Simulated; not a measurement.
Results of r²SCAN (plane waves, PAW) for zinc-blende HgS (metastable phase).

Run with plane-wave cutoff 560 eV, 10×10×10 k mesh, Fermi–Dirac smearing 0.01 eV, scalar-relativistic PAW data made under PBE.

Pressure at four volumes; x = ln(V/26.044 Å³). One pressure is withheld.

```csv
V (Å³/atom),x,P (GPa)
24.482,-0.0618,4.21
26.044,0.0000,0.00
27.086,0.0392,-2.09
27.607,0.0583,?
```

Q: Pass a parabola P(x) through the three rows shown, estimate the bulk modulus and its pressure derivative near zero pressure, and predict the withheld pressure.

A: Slopes between the rows: (0.00 − (4.21))/(0.0000 − (-0.0618)) = -68.12 and (-2.09 − (0.00))/(0.0392 − (0.0000)) = -53.32 GPa. Their difference over the span 0.1010 is c = 14.80/0.1010 = 146.5 GPa, so P(x) = 4.21 + (-68.12)(x − (-0.0618)) + 146.5 (x − (-0.0618))(x − (0.0000)). At the middle row B = −dP/dx = −[-68.12 + 146.5 × 0.0618] = 59.1 GPa, and B′ = dB/dP = 2c/B = 5.0. At x = 0.0583 the parabola gives -2.95 GPa; the run gives -2.96 GPa. The Birch–Murnaghan fit to the energies at all volumes has B0 = 58.5 GPa and B′ = 4.8.

Spin–orbit coupling is not included; it can shift volumes and moduli of such heavy elements.
